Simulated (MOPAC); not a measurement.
**MNDO run of Si2H6 (disilane)**

What is the vertical ionisation energy of Si2H6 (disilane) at MNDO? 

Program for the calculation: MOPAC 23.2.5.

5 further runs of the same task are left out: 5 set aside as unsound or not needed.

### 1 Starting point

Si2H6 has 8 atoms, charge 0, and is taken as a singlet. SMILES: `[SiH3][SiH3]`. The shape was relaxed beforehand at MNDO.

Bond lengths: Si1–Si2 2.173 Å, Si1–H3 1.379 Å, Si1–H4 1.379 Å, Si1–H5 1.379 Å, Si2–H6 1.379 Å, Si2–H7 1.379 Å, Si2–H8 1.379 Å. Some angles: Si1–Si2–H6 111.2°, Si1–Si2–H7 111.2°, Si1–Si2–H8 111.2°, Si2–Si1–H3 111.2°, Si2–Si1–H4 111.2°, Si2–Si1–H5 111.2°, H6–Si2–H7 107.7°, H6–Si2–H8 107.7°, H7–Si2–H8 107.7°, H3–Si1–H4 107.7°.

### 2 Vibrational wavenumbers at MNDO

File job.mop:

```
force thermo(200,600,200) singlet mndo aux(precision=6) threads=1
frequencies of H6Si2
[SiH3][SiH3]
Si    -0.317286 +1     0.451154 +1    -0.938936 +1
Si     0.329275 +1    -0.467002 +1     0.921545 +1
H      0.760545 +1     0.878776 +1    -1.685321 +1
H     -1.035029 +1    -0.438130 +1    -1.710684 +1
H     -1.122965 +1     1.544811 +1    -0.701398 +1
H      1.049197 +1     0.421296 +1     1.692524 +1
H      1.132382 +1    -1.562617 +1     0.684343 +1
H     -0.749233 +1    -0.891959 +1     1.668455 +1
```

On the command line:

```
mopac job.mop
```

job.out:

```text
MOPAC v23.2.5
MNDO CALCULATION RESULTS
[...]
           Empirical Formula: H6 Si2  =     8 atoms
      MOLECULAR POINT GROUP   :   D3d
[...]
 DIPOLE           X         Y         Z       TOTAL
 POINT-CHG.     0.000     0.002     0.000     0.002
 HYBRID        -0.000    -0.001    -0.000     0.001
 SUM            0.000     0.001     0.000     0.002
          GRADIENT NORM =   0.03962
[...]
          ZERO POINT ENERGY      31.811 KCAL/MOL
[...]
 FREQUENCY            65.58         Si1 -- H 4         +16.7% (450.9%)      0.0%
[...]
 FREQUENCY           452.01         Si1 -- Si2         +37.4% (121.0%)    100.0%
[...]
 FREQUENCY          2337.56         Si1 -- H 3         +27.5% ( 53.1%)     98.7%
[...]
 FREQUENCY          2341.23         Si1 -- H 3         +31.5% ( 56.7%)     99.2%
[...]
 FREQUENCY          2360.24         Si2 -- H 8         +16.7% ( 40.2%)     98.2%
[...]
 FREQUENCY          2379.33         Si1 -- H 5         +16.7% ( 39.9%)     97.7%
[...]
   TEMP. (K)   PARTITION FUNCTION   H.O.F.    ENTHALPY  HEAT CAPACITY ENTROPY
                                   KCAL/MOL   CAL/MOLE    CAL/K/MOL  CAL/K/MOL
 298.00  VIB.     0.6608D+01                  1422.5822    11.0674     8.5261
         ROT.     0.3480D+04                   888.2803     2.9808    19.1859
         INT.     0.2299D+05                  2310.8625    14.0482    27.7120
         TRA.     0.4745D+27                  1480.4672     4.9680    38.3013
         TOT.                       22.383    3791.3297    19.0163    66.0133
 200.00  VIB.     0.3152D+01                   554.2074     6.5472     5.0526
         ROT.     0.1913D+04                   596.1613     2.9808    17.9972
[...]
           FORCE CONSTANT IN CARTESIAN COORDINATES (Millidynes/A)
    ATOM   CHEMICAL       X               Y               Z
   NUMBER   SYMBOL  FORCE CONSTANT  FORCE CONSTANT  FORCE CONSTANT
      1      Si        3.900436        4.712641        4.712641
      2      Si        3.900436        4.712641        4.712641
      3       H        0.646884        2.808202        0.311558
      4       H        0.646874        0.937951        2.181820
      5       H        0.646871        0.933499        2.186274
      6       H        0.646874        0.937951        2.181820
      7       H        0.646871        0.933499        2.186274
      8       H        0.646884        2.808202        0.311558
[...]
 * JOB ENDED NORMALLY *
[...]
```

Run time: 0.04 s. Hardware: 1 thread of Arm Neoverse V1, shared host.

### 3 The doublet cation: the energy at MNDO

File run.mop:

```
MNDO DOUBLET CHARGE=1 DISP 1SCF AUX(PRECISION=9) THREADS=1


Si    -0.317286 +1     0.451154 +1    -0.938936 +1
Si     0.329275 +1    -0.467002 +1     0.921545 +1
H      0.760545 +1     0.878776 +1    -1.685321 +1
H     -1.035029 +1    -0.438130 +1    -1.710684 +1
H     -1.122965 +1     1.544811 +1    -0.701398 +1
H      1.049197 +1     0.421296 +1     1.692524 +1
H      1.132382 +1    -1.562617 +1     0.684343 +1
H     -0.749233 +1    -0.891959 +1     1.668455 +1
```

On the command line:

```
mopac run.mop
```

run.out:

```text
MOPAC v23.2.5
MNDO CALCULATION RESULTS

 *  MNDO       - The MNDO Hamiltonian to be used
 *  DOUBLET    - SPIN STATE DEFINED AS A DOUBLET
 *
 *
 *
 *                 CHARGE ON SYSTEM = +1
 *
 *
 *
 *  1SCF       - DO 1 SCF AND THEN STOP
 *  THREADS=1  - MULTI-THREADING NOT USED
 *  AUX        - OUTPUT AUXILIARY INFORMATION
 *  DISP       - PRINT DISPERSION AND HYDROGEN BOND ENERGIES
MNDO DOUBLET CHARGE=1 DISP 1SCF AUX(PRECISION=9) THREADS=1

   ATOM   CHEMICAL          X               Y               Z
  NUMBER   SYMBOL      (ANGSTROMS)     (ANGSTROMS)     (ANGSTROMS)

     1      Si         -0.31728600  *   0.45115400  *  -0.93893600  *
     2      Si          0.32927500  *  -0.46700200  *   0.92154500  *
     3       H          0.76054500  *   0.87877600  *  -1.68532100  *
     4       H         -1.03502900  *  -0.43813000  *  -1.71068400  *
     5       H         -1.12296500  *   1.54481100  *  -0.70139800  *
     6       H          1.04919700  *   0.42129600  *   1.69252400  *
     7       H          1.13238200  *  -1.56261700  *   0.68434300  *
     8       H         -0.74923300  *  -0.89195900  *   1.66845500  *

          CARTESIAN COORDINATES

    NO.       ATOM           X           Y           Z

     1        Si         -0.3173      0.4512     -0.9389
     2        Si          0.3293     -0.4670      0.9215
     3         H          0.7605      0.8788     -1.6853
     4         H         -1.0350     -0.4381     -1.7107
     5         H         -1.1230      1.5448     -0.7014
     6         H          1.0492      0.4213      1.6925
     7         H          1.1324     -1.5626      0.6843
     8         H         -0.7492     -0.8920      1.6685

           Empirical Formula: H6 Si2  =     8 atoms

      MOLECULAR POINT GROUP   :   D3d

 DOUBLET STATE CALCULATION

          UHF CALCULATION, NO. OF ALPHA ELECTRONS =    7
                           NO. OF BETA  ELECTRONS =    6

 -------------------------------------------------------------------------------
 MNDO DOUBLET CHARGE=1 DISP 1SCF AUX(PRECISION=9) THREADS=1

     1SCF WAS SPECIFIED, SO BFGS WAS NOT USED
     SCF FIELD WAS ACHIEVED

                              MNDO CALCULATION

          FINAL HEAT OF FORMATION =        241.18285 KCAL/MOL =    1009.10903 KJ/MOL

          TOTAL ENERGY            =      -5756.24554 KCAL/MOL = ELECTRONIC ENERGY + CORE-CORE REPULSION
          ENERGY OF ATOMS         =       5997.42839 KCAL/MOL
                              SUM =        241.18285 KCAL/MOL
          DISPERSION ENERGY       =          0.00000 KCAL/MOL
                              SUM =        241.18285 KCAL/MOL = FINAL HEAT OF FORMATION

          TOTAL ENERGY            =       -249.61443 EV
          ELECTRONIC ENERGY       =       -712.09389 EV
          CORE-CORE REPULSION     =        462.47946 EV
          COSMO AREA              =        116.79 SQUARE ANGSTROMS
          COSMO VOLUME            =        108.13 CUBIC ANGSTROMS

          IONIZATION POTENTIAL    =         16.193024 EV
          ALPHA SOMO LUMO (EV)    =        -16.193 -6.449
          BETA  SOMO LUMO (EV)    =        -17.558 -9.348
          NO. OF ALPHA ELECTRONS  =          7
          NO. OF BETA  ELECTRONS  =          6
          MOLECULAR WEIGHT        =         62.2184         POINT GROUP:  D3d

          MOLECULAR DIMENSIONS (Angstroms)

            Atom       Atom       Distance
            H     6    H     4     4.08221
            H     8    H     3     3.73264
            H     5    H     7     3.57428

          SCF CALCULATIONS        =          1

          WALL-CLOCK TIME         =      0.008 SECONDS
          COMPUTATION TIME        =      0.008 SECONDS

   ATOM   CHEMICAL          X               Y               Z
  NUMBER   SYMBOL      (ANGSTROMS)     (ANGSTROMS)     (ANGSTROMS)

     1      Si         -0.31728600  *   0.45115400  *  -0.93893600  *
     2      Si          0.32927500  *  -0.46700200  *   0.92154500  *
     3       H          0.76054500  *   0.87877600  *  -1.68532100  *
     4       H         -1.03502900  *  -0.43813000  *  -1.71068400  *
     5       H         -1.12296500  *   1.54481100  *  -0.70139800  *
     6       H          1.04919700  *   0.42129600  *   1.69252400  *
     7       H          1.13238200  *  -1.56261700  *   0.68434300  *
     8       H         -0.74923300  *  -0.89195900  *   1.66845500  *

                             CARTESIAN COORDINATES

   1   Si       -0.317286000     0.451154000    -0.938936000
   2   Si        0.329275000    -0.467002000     0.921545000
   3    H        0.760545000     0.878776000    -1.685321000
   4    H       -1.035029000    -0.438130000    -1.710684000
   5    H       -1.122965000     1.544811000    -0.701398000
   6    H        1.049197000     0.421296000     1.692524000
   7    H        1.132382000    -1.562617000     0.684343000
   8    H       -0.749233000    -0.891959000     1.668455000

           Empirical Formula: H6 Si2  =     8 atoms

      MOLECULAR POINT GROUP   :   D3d

          ALPHA EIGENVALUES
 -30.93059 -23.48872 -18.21142 -18.21116 -17.80488 -17.80466 -16.19302  -6.44903
  -4.13606  -4.13597  -3.88258  -3.88249  -2.55365  -2.53558

           BETA EIGENVALUES
 -30.17854 -22.83881 -17.95560 -17.95543 -17.55813 -17.55799  -9.34825  -6.27573
  -3.80546  -3.80533  -3.72632  -3.72622  -2.49536  -2.39793

              NET ATOMIC CHARGES AND DIPOLE CONTRIBUTIONS

  ATOM NO.   TYPE          CHARGE      No. of ELECS.   s-Pop       p-Pop
    1         Si           1.253342        2.7467     1.11643     1.63022
    2         Si           1.253347        2.7467     1.11644     1.63021
    3          H          -0.251093        1.2511     1.25109
    4          H          -0.251135        1.2511     1.25114
    5          H          -0.251123        1.2511     1.25112
    6          H          -0.251087        1.2511     1.25109
    7          H          -0.251125        1.2511     1.25113
    8          H          -0.251125        1.2511     1.25112
 DIPOLE           X         Y         Z       TOTAL
 POINT-CHG.     0.002     0.001     0.000     0.002
 HYBRID        -0.000    -0.000     0.000     0.000
 SUM            0.001     0.000     0.000     0.001

          ATOMIC ORBITAL ELECTRON POPULATIONS

     Atom    s        px        py        pz
    1 Si   1.11643   0.59707   0.57735   0.45580
    2 Si   1.11644   0.59716   0.57735   0.45571
    3  H   1.25109
    4  H   1.25114
    5  H   1.25112
    6  H   1.25109
    7  H   1.25113
    8  H   1.25112

                    (SZ)    =    0.500000
                    (S**2)  =    0.752388

          ATOMIC ORBITAL SPIN POPULATIONS

    Atom   Total    s     px     py     pz
         Atomic
    1 Si  0.3459  0.015  0.019  0.053  0.259
    2 Si  0.3459  0.015  0.019  0.053  0.259
    3  H  0.0514  0.051
    4  H  0.0514  0.051
    5  H  0.0514  0.051
    6  H  0.0513  0.051
    7  H  0.0513  0.051
    8  H  0.0514  0.051

 *                    *
 * JOB ENDED NORMALLY *
 *                    *

 TOTAL JOB TIME:             0.02 SECONDS

 == MOPAC DONE ==
```

Wall time 0.02 s (1 thread of Arm Neoverse V1, shared host).

### 4 Summary of results

Level: MNDO.

| quantity | value |
| --- | --- |
| run 2, MNDO: heat of formation | 22.4 kcal/mol |
| doublet cation: total energy | -9.17316 Eh |
| doublet cation: HOMO energy (over α and β) | -16.19 eV |
| doublet cation: LUMO energy (over α and β) | -9.35 eV |
| doublet cation: heat of formation | 241.2 kcal/mol |
| doublet cation: ⟨S²⟩ | 0.752 |
| vertical ionisation energy (to the doublet cation) | 9.488 eV |

**Reading.** Removing an electron at fixed nuclei costs 9.49 eV (219 kcal/mol).
